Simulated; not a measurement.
Reaction (substitution at a C–C bond): `N=C(O)CCO` + CH₃OH → `COCCO` + `N=CO`

Computed with an electronic-structure code on PBE0-D4/def2-TZVP structures; ΔE is electronic, products minus reactants. CBS: MP2 limit from def2 TZ/QZ plus the TZ coupled-cluster correction, frozen cores. This one scheme is used for every species. DFT in def2-TZVPP. B3LYP here is the variant with VWN-RPA as its local correlation; programs differ in this. Each species was taken in one conformer, which may not be the lowest.

`N=C(O)CCO`:

Cartesian coordinates in Å:
```
N -0.236 1.348 0.746
C 0.110 0.903 -0.388
O 0.436 1.633 -1.475
C 0.220 -0.562 -0.664
C -0.375 -1.427 0.435
O 0.264 -1.253 1.670
H -0.262 2.364 0.797
H 0.398 2.572 -1.260
H 1.283 -0.795 -0.794
H -0.263 -0.768 -1.624
H -0.261 -2.479 0.160
H -1.452 -1.220 0.511
H 0.139 -0.316 1.884
```

CH₃OH:

Cartesian coordinates in Å:
```
C -0.056 0.281 0.212
O -0.199 -1.041 -0.254
H -0.690 0.379 1.093
H -0.382 1.022 -0.527
H 0.976 0.510 0.508
H 0.351 -1.151 -1.032
```

`COCCO`:

```xyz
13

C     0.191    1.941   -0.196
O     0.558    0.589   -0.192
C    -0.395   -0.235    0.435
C     0.056   -1.662    0.253
O     0.132   -2.013   -1.107
H     0.978    2.496   -0.707
H     0.087    2.332    0.826
H    -0.759    2.098   -0.725
H    -1.382   -0.091   -0.029
H    -0.477    0.008    1.505
H    -0.664   -2.337    0.722
H     1.025   -1.799    0.753
H     0.652   -1.326   -1.537
```

`N=CO`:

Cartesian coordinates in Å:
```
N -0.691 0.538 0.556
C 0.053 0.001 -0.305
O 0.986 -0.898 0.022
H -1.337 1.193 0.128
H 0.051 0.174 -1.384
H 0.939 -1.008 0.983
```

(1) Is it downhill or uphill in electronic energy at CCSD(T)/CBS, and by how much? (Best estimate.)

(2) What do these levels give: PBE0-D4, B3LYP-D4, r2SCAN, B3LYP, HF/def2-TZVPP, MP2/def2-TZVPP, SCS-MP2/def2-TZVPP, CCSD/def2-TZVPP, CCSD(T)/def2-TZVPP, MP2/def2-QZVPP, SCS-MP2/def2-QZVPP, MP2/CBS(def2)? (Best estimate.)

Largest T1 diagnostic among the species: 0.014.

## Answers

(1) The program gave: Uphill: ΔE = +47.7 kJ/mol.

(2) The calculation gave: PBE0-D4 47.7, B3LYP-D4 41.4, r2SCAN 44.6, B3LYP 36.9, HF/def2-TZVPP 32.6, MP2/def2-TZVPP 50.2, SCS-MP2/def2-TZVPP 44.0, CCSD/def2-TZVPP 44.1, CCSD(T)/def2-TZVPP 45.6, MP2/def2-QZVPP 51.2, SCS-MP2/def2-QZVPP 45.2, MP2/CBS(def2) 52.2 kJ/mol.

In def2-TZVPP, CCSD(T) changes the Hartree–Fock value by +13.1 kJ/mol (the triples alone add +1.6 kJ/mol) and MP2 changes it by +17.6 kJ/mol. The D4 term adds +4.4 kJ/mol with B3LYP and +2.3 kJ/mol with PBE0; it sums over pairs of atoms, weighted by their polarisabilities, and B3LYP, whose exchange is more repulsive, gets the larger term.

Wall times of runs on species here (6 to 13 atoms): PBE0-D4/def2-TZVPP single point (4 runs), 0.85 to 4.1 s each on 2 to 4 threads; B3LYP-D4/def2-TZVPP single point (4 runs), 1.1 to 7 s each on 2 to 4 threads; CCSD(T)/def2-TZVPP single point (4 runs), 6.5 s to 6.6 min each on 2 to 4 threads, plus one NVIDIA H100 GPU for one of the runs; MP2/def2-QZVPP single point (2 runs), 17 to 34 s each on 2 to 4 threads, plus one NVIDIA H100 GPU for one of the runs; PBE0-D4/def2-TZVP vibrational analysis (2 runs), 23 to 29 s each on 2 threads; CCSD(T)/def2-QZVPP single point (2 runs), 87 s to 9.2 min each on 2 threads. They ran on various AMD EPYC and Arm Neoverse processors (where recorded). Some hosts and some GPUs were shared, and the program was a development build.
